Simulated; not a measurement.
C5H8 can be A, `C=CCC=C`, or B, `C=C/C=C/C`.

Calculated with an electronic-structure code (gas phase, PBE0-D4/def2-TZVP geometries, no zero-point term in ΔE). CCSD(T)/CBS adds triple-zeta CCSD(T) − MP2 to the extrapolated MP2 energy (def2 sets, frozen cores). Functionals use def2-TZVPP. B3LYP here is the variant with VWN-RPA as its local correlation; programs differ in this. Each species was taken in one conformer, which may not be the lowest.

Problem. Which isomer does CCSD(T)/CBS put lower? Give the gap. (Best estimate.)

Solution. The calculation gave: B, by 6.3 kcal/mol.

Problem. Give E(B) − E(A) in kcal/mol with B3LYP, CCSD/def2-TZVPP, PBE-D4, B2PLYP, ωB97M-V, CCSD(T)/def2-TZVPP, MP2/def2-TZVPP. (An estimate is asked.)

Solution. The calculation gave: B3LYP -8.2, CCSD/def2-TZVPP -6.0, PBE-D4 -8.8, B2PLYP -7.6, ωB97M-V -6.2, CCSD(T)/def2-TZVPP -6.3, MP2/def2-TZVPP -6.9. None reverses the order clearly.

Problem. Does the order hold for the free energy at 298.15 K (harmonic terms from PBE0-D4)? (Best estimate.)

Solution. Computed: Yes: G(B) − G(A) = -6.6 kcal/mol, for one conformer each.

Largest T1 diagnostic: 0.011.

From PBE to PBE0 (25 % exact exchange), in def2-TZVPP and without D4, E(B) − E(A) moves by +0.7 kcal/mol. Leaving LDA and LC-ωPBE aside and taking each functional with its dispersion term where it has one, the values, not all of them listed here, spread over 2.8 kcal/mol, from B97M-V to ωB97M-V.

Wall times of runs on species here (13 atoms): LC-wPBE/def2-TZVPP single point (2 runs), 2.2 s each; PBE0-D4/def2-TZVPP single point (2 runs), 2.4 s each; PBE0-D4/def2-TZVP relaxation (2 runs), 17 to 23 s each; PBE0-D4/def2-TZVP vibrational analysis (2 runs), 2.5 to 2.6 min each. They ran on 4 threads of AMD EPYC 7R43 or Arm Neoverse V1 (where recorded). Some hosts were shared with other jobs. The program was a development build.
